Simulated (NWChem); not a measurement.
# H2MgO2 (Mg(OH)2): M06-D3(0)/def2-TZVPP (esp resp)

What is the vertical ionisation energy of H2MgO2 (Mg(OH)2) at M06-D3(0)/def2-TZVPP (esp resp)? 

Program for the calculation: NWChem 7.3.0.

### Step 1. The system as given

The species is H2MgO2 (5 atoms), typed as a singlet with charge 0. SMILES: `[OH][Mg][OH]`. The shape comes from GFN1-xTB, which is rough for such elements, and wasn't checked as a minimum.

Bond lengths: Mg1–O2 1.720 Å, Mg1–O4 1.721 Å, O2–H3 0.954 Å, O4–H5 0.954 Å. Angles: O2–Mg1–O4 152.7°, Mg1–O2–H3 137.7°, Mg1–O4–H5 137.5°.

### Step 2. The energy at M06-D3(0)/def2-TZVPP (esp resp)

The input, sp.xyz:

```xyz
5

Mg    -0.126980    -0.061620     0.000990
O      0.054010     0.529590     1.606500
H     -0.444210     0.525320     2.420220
O      0.417910    -0.288620    -1.615100
H      0.099270    -0.704670    -2.412610
```

The input, sp.nw:

```
start sp
memory stack 880 mb heap 220 mb global 1100 mb
charge 0

geometry units angstrom noautosym nocenter noautoz
  load sp.xyz
end

basis spherical
  * library def2-TZVPP
end

dft
  xc m06
  disp vdw 3
  grid medium
  print medium
end

esp
  restrain
  range 0.4
  spacing 0.035
  recalculate
end

task dft energy
task esp
```

Started as:

```bash
nwchem sp.nw > sp.out
```

What it wrote:

```text
Northwest Computational Chemistry Package (NWChem) 7.3.0
             --------------------------------------------------------

           Job information
           ---------------

    nwchem branch   = 7.3.0
    use scalapack   = T
    input           = sp.nw
    prefix          = sp.
    data base       = ./sp.db
    status          = startup
    nproc           =        1

           Memory information
           ------------------

    heap     =     28835834 doubles =      220.0 Mbytes
    stack    =    115343359 doubles =      880.0 Mbytes
    global   =    144179200 doubles =     1100.0 Mbytes (distinct from heap & stack)
    total    =    288358393 doubles =     2200.0 Mbytes
    verify   = yes
    hardfail = no

           Directory information
           ---------------------

  0 permanent = .
  0 scratch   = .

                                NWChem Input Module
                                -------------------

 Scaling coordinates for geometry "geometry" by  1.889725989
 (inverse scale =  0.529177249)

                             Geometry "geometry" -> ""
                             -------------------------

 Output coordinates in angstroms (scale by  1.889725989 to convert to a.u.)

[... 103 lines left out ...]
          Convergence on energy requested:  1.00D-06
[... 1 line left out ...]
          Convergence on gradient requested:  5.00D-04
[... 22 lines left out ...]
          Convergence Information
[... 2 lines left out ...]
          total energy or number of iterations.
[... 37 lines left out ...]
 1-e energy   =    -655.415496
[... 15 lines left out ...]
   convergence    iter        energy       DeltaE   RMS-Dens  Diis-err    time
[... 16 lines left out ...]
      One electron energy =     -659.717560228653
[... 1 line left out ...]
    Exchange-Corr. energy =      -34.568454816175
[... 8 lines left out ...]
                       DFT Final Molecular Orbital Analysis
[... 903 lines left out ...]
 Restraint parameters

 Hyperbolic restraint to zero charge
    with scaling                 0.001000
         tightness               0.100000
         maximum iterations     25
         tolerance               0.000100

 Atomic radii

    1    0.100000
    8    0.136000
   12    0.206000
 FASTESP  F
  using M.O. file = ./sp.movecs

    Atom              Coordinates                           Charge

                                                  ESP         RESP        RESP2
                                                                         constr

    1 Mg   -0.012698   -0.006162    0.000099    1.106534    1.105696    1.105696
    2 O     0.005401    0.052959    0.160650   -0.900601   -0.899865   -0.899865
    3 H    -0.044421    0.052532    0.242022    0.346488    0.346173    0.346173
    4 O     0.041791   -0.028862   -0.161510   -0.896165   -0.895443   -0.895443
    5 H     0.009927   -0.070467   -0.241261    0.343744    0.343438    0.343438
                                            ------------------------------------
                                                0.000000    0.000000    0.000000

 Dipole moment                                  1.448357    1.447175    1.447175

 Quadrupole moment Qxx                          2.342221    2.341620    2.341620
                   Qyy                          2.001605    2.001124    2.001124
                   Qzz                         -4.343826   -4.342744   -4.342744

 RMS deviation kJ/mol                           0.082717    0.082718    0.082718

 RRMS %                                        16.592990   16.593181   16.593181

 Task  times  cpu:        5.9s     wall:        5.9s
 Total times  cpu:       28.8s     wall:       28.8s
```

Wall time 29 s (1 thread of Intel Xeon Platinum 8488C (Sapphire Rapids), shared host); peak memory 0.12 GiB.

### Step 3. The doublet cation at the same level

The input, m1.xyz:

```xyz
5
Mg(OH)2
Mg    -0.126980    -0.061620     0.000990
O      0.054010     0.529590     1.606500
H     -0.444210     0.525320     2.420220
O      0.417910    -0.288620    -1.615100
H      0.099270    -0.704670    -2.412610
```

The input, m1.nw:

```
start m1
title "Mg(OH)2"
memory total 2200 mb
charge 1
geometry units angstrom noautosym nocenter noautoz
  load format xyz m1.xyz
end
basis spherical
  Mg library def2-TZVPP
  O library def2-TZVPP
  H library def2-TZVPP
end
dft
  xc m06
  mult 2
  disp vdw 3
  grid medium
  iterations 150
end
esp
  restrain
  range 0.4
  spacing 0.035
  recalculate
end
task dft energy
task esp
```

Started as:

```bash
nwchem m1.nw > m1.out
```

What it wrote, shortened:

```text
[...]
         Total DFT energy =     -351.421003563360
[...]
 Dipole moment                                  1.255021    1.253740    1.253740
 Quadrupole moment Qxx                         -7.503613   -7.503797   -7.503797
                   Qyy                         -6.137086   -6.137650   -6.137650
                   Qzz                         13.640700   13.641447   13.641447
[...]
```

Run time: 36 s. Hardware: 1 thread of Intel Xeon Platinum 8488C (Sapphire Rapids), shared host; peak memory 0.13 GiB.

### Step 4. Summary of results

At M06-D3(0)/def2-TZVPP (esp resp):

| quantity | value |
| --- | --- |
| singlet H2MgO2: total energy | -351.79774 Eh |
| singlet H2MgO2: dipole moment | 3.65 D |
| singlet H2MgO2: HOMO energy | -7.92 eV |
| singlet H2MgO2: LUMO energy | -1.36 eV |
| singlet H2MgO2: HOMO–LUMO gap | 6.57 eV |
| singlet H2MgO2: dispersion energy | -0.23 kJ/mol |
| doublet cation: total energy | -351.42100 Eh |
| doublet cation: HOMO energy (highest over α and β) | -13.84 eV |
| doublet cation: LUMO energy (lowest over α and β) | -12.58 eV |
| doublet cation: dispersion energy | -0.23 kJ/mol |
| doublet cation: ⟨S²⟩ | 0.760 |
| vertical ionisation energy (to the doublet cation) | 10.252 eV |

In words: Removing an electron at fixed nuclei costs 10.25 eV (989 kJ/mol). −ε(HOMO) before ionisation, 7.92 eV, is 2.33 eV below this ionisation energy.
